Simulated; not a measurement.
Input file:

```yaml
crystal:
  periodic: [false, false, false]
  atoms:
    - {symbol: Ge, position_ang: [0.000000, -0.050581, 0.287692]}
    - {symbol: N, position_ang: [0.000000, 0.199167, -1.406789]}
    - {symbol: H, position_ang: [0.000000, 1.385599, 0.948607]}
    - {symbol: H, position_ang: [0.000000, -0.508046, -2.132666]}
basis:
  gaussian: {orbitals: def2-SVP}
total_charge: 1
magnetization: {spin_polarized: false}
hamiltonian: {xc: {name: PBE}}
correlation: {method: bccd, electrons: outside_noble_gas, diis_vectors: 4}
```

```sh
$ dft run in.yaml --threads 1 --pin off --events-out ev --progress --plain --max-ram 2393MiB
```

The program prints:

```
562 factors; integrals over basis functions are off by at most 1.2e-3 eV
mean field evaluation 1: about -57976.6453 eV, gradient 1.2e2 eV
mean field evaluation 2: about -57976.6425 eV, gradient 1.2e2 eV
mean field evaluation 4: about -58001.7525 eV, gradient 4.5e1 eV
mean field evaluation 8: about -58011.2916 eV, gradient 6.8e-1 eV
mean field evaluation 16: about -58011.2908 eV, gradient 4.6e-4 eV
mean field evaluation 32: about -57970.2811 eV, gradient 2.4e1 eV
mean field -58011.29084841 eV, -2131.8756172137 hartree, gradient 3.2e-6 eV, S^2 0.000000; 2 other end points of the search recorded, 0 dependent functions left out
15 core orbitals not correlated: weight in the atoms' cores, before any rotation towards them, 0.997 or more for the frozen orbitals, at most 0.002 for the correlated occupied ones
reference -57966.23666257 eV, -2130.2199064230 hartree; 5, 5 occupied and 36, 36 virtual orbitals, 562 factors
second order -8.68684481 eV of doubles, -0.50202445 eV of singles
cycle   1  -7.69922199 eV  change     1.3e0 eV  update   1.9e-1
cycle   2  -8.27038756 eV  change   -5.7e-1 eV  update   1.3e-1
cycle   3  -8.44009896 eV  change   -1.7e-1 eV  update   3.9e-2
cycle   4  -8.53035198 eV  change   -9.0e-2 eV  update   1.8e-2
cycle   5  -8.54120075 eV  change   -1.1e-2 eV  update   6.3e-3
cycle   6  -8.54776416 eV  change   -6.6e-3 eV  update   2.5e-3
cycle   7  -8.54214512 eV  change    5.6e-3 eV  update   8.6e-4
cycle   8  -8.54373199 eV  change   -1.6e-3 eV  update   4.5e-4
cycle   9  -8.54353405 eV  change    2.0e-4 eV  update   2.8e-4
cycle  10  -8.54315805 eV  change    3.8e-4 eV  update   1.3e-4
cycle  11  -8.54346688 eV  change   -3.1e-4 eV  update   6.1e-5
cycle  12  -8.54341835 eV  change    4.9e-5 eV  update   4.1e-5
cycle  13  -8.54341447 eV  change    3.9e-6 eV  update   1.8e-5
cycle  14  -8.54342942 eV  change   -1.5e-5 eV  update   7.6e-6
cycle  15  -8.54341908 eV  change    1.0e-5 eV  update   3.7e-6
WARN: the results are in doubt because among natural orbitals full CI differs from the method by -0.156 eV
Total energy: -57974.78008164 eV, -2130.5338712830 hartree
In doubt: among natural orbitals full CI differs from the method by -0.156 eV
```

Ran on 1 thread of Intel Xeon 6975P-C, shared host: 1.1 s wall, 0.24 GiB peak host memory.
